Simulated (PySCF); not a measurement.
Simulated outer-valence photoelectron spectrum of `c1cnoc1` (isoxazole). Theory: EOM-IP-CCSD/aug-cc-pVDZ in PySCF, restricted Hartree–Fock reference, frozen core, non-relativistic, gas phase, PBE0-D3(BJ)/def2-SVP geometry.

Each root has a Gaussian of 0.4 eV full width with its one-hole share as area; cross sections and vibrations are left out, and the highest printed point is 100.

| ionisation energy (eV) | intensity |
| --- | --- |
| 9.6 | 1 |
| 9.8 | 10 |
| 10.0 | 43 |
| 10.2 | 47 |
| 10.4 | 13 |
| 10.6 | 3 |
| 10.8 | 24 |
| 11.0 | 72 |
| 11.2 | 83 |
| 11.4 | 39 |
| 11.6 | 6 |
| 11.8 | 0 |
| 12.0 | 0 |
| 12.2 | 0 |
| 12.4 | 0 |
| 12.6 | 0 |
| 12.8 | 0 |
| 13.0 | 0 |
| 13.2 | 0 |
| 13.4 | 5 |
| 13.6 | 34 |
| 13.8 | 52 |
| 14.0 | 20 |
| 14.2 | 5 |
| 14.4 | 27 |
| 14.6 | 54 |
| 14.8 | 27 |
| 15.0 | 3 |
| 15.2 | 0 |
| 15.4 | 9 |
| 15.6 | 60 |
| 15.8 | 100 |
| 16.0 | 45 |
| 16.2 | 5 |
| 16.4 | 0 |
| 16.6 | 0 |
| 16.8 | 0 |
| 17.0 | 0 |
| 17.2 | 0 |
| 17.4 | 0 |
| 17.6 | 0 |
| 17.8 | 3 |
| 18.0 | 26 |
| 18.2 | 52 |
| 18.4 | 26 |
| 18.6 | 3 |
| 18.8 | 0 |

Q: Where are the maxima, and how many lines lie under the curve?

A: 6 maxima, at 10.1, 11.1, 13.8, 14.6, 15.8 and 18.2 eV, from 8 lines. At this width some lines have no maximum of their own.

Q: List the lines with their holes.

A: 
```json
{"E (eV)": "10.11", "leading hole (HF orbital)": "HOMO", "area": "0.95", "Koopmans (eV)": "10.13"}
{"E (eV)": "11.03", "leading hole (HF orbital)": "HOMO-1", "area": "0.95", "Koopmans (eV)": "11.66"}
{"E (eV)": "11.24", "leading hole (HF orbital)": "HOMO-2", "area": "0.94", "Koopmans (eV)": "13.16"}
{"E (eV)": "13.76", "leading hole (HF orbital)": "HOMO-3", "area": "0.95", "Koopmans (eV)": "15.61"}
{"E (eV)": "14.60", "leading hole (HF orbital)": "HOMO-4", "area": "0.95", "Koopmans (eV)": "16.02"}
{"E (eV)": "15.74", "leading hole (HF orbital)": "HOMO-5", "area": "0.95", "Koopmans (eV)": "17.06"}
{"E (eV)": "15.82", "leading hole (HF orbital)": "HOMO-6", "area": "0.87", "Koopmans (eV)": "18.20"}
{"E (eV)": "18.20", "leading hole (HF orbital)": "HOMO-7", "area": "0.92", "Koopmans (eV)": "20.40"}
```

The widest gap, 2.52 eV, lies between 11.24 and 13.76 eV. Only orbitals with −ε under 21 eV, eight at most, were ionised, so the high end of the curve may lack lines.

Time: 3.3 min wall; peak memory 2.5 GiB. Hardware: one thread of an Arm Neoverse V2, no GPU, shared host with 96 logical CPUs at a one-minute load of 32.
